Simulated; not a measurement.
Stretching the H1–H2 bond in H2 (multiplicity 1 held). Energies count from the point at 0.744 Å.


Signs of static correlation in cc-pVTZ, with CASSCF(2,2), from runs.

```csv
R (Å),T1 of restricted CCSD,⟨S²⟩ of UHF,largest double amplitude of restricted CCSD,weight of the CASSCF reference in MRCISD,CASSCF natural occupations
0.595,0.003,0.000,0.047,0.992,1.98 0.02
0.670,0.004,0.000,0.052,0.992,1.98 0.02
0.744,0.006,0.000,0.057,0.992,1.98 0.02
0.818,0.007,0.000,0.060,0.992,1.97 0.03
0.893,0.009,0.000,0.064,0.993,1.96 0.04
1.004,0.011,0.000,0.088,0.993,1.95 0.05
1.116,0.014,0.000,0.116,0.993,1.93 0.07
1.302,…,0.233,0.174,0.994,1.88 0.12
1.488,0.029,0.562,0.245,0.996,1.82 0.18
1.711,0.041,0.774,…,0.997,1.71 0.29
2.009,0.059,0.906,0.487,0.999,1.55 0.45
2.381,0.081,0.968,0.658,1.000,1.35 0.65
2.976,0.104,0.994,0.847,1.000,1.15 0.85
```

Problem. What belongs in the gaps?

Solution. 
- 1.302, T1 of restricted CCSD: 0.021
- 1.711, largest double amplitude of restricted CCSD: 0.344

Doubts at one or more of the structures used: a restricted determinant that unrestricted orbitals would lower (R-CCSD(T)/cc-pVTZ); other coupled-cluster roots lie near (R-CCSD(T)/cc-pVTZ, U-CCSD(T)/cc-pVTZ); T1 above 0.05 (R-CCSD(T)/cc-pVTZ, U-CCSD(T)/cc-pVTZ); a spin-contaminated determinant (U-CCSD(T)/cc-pVTZ).
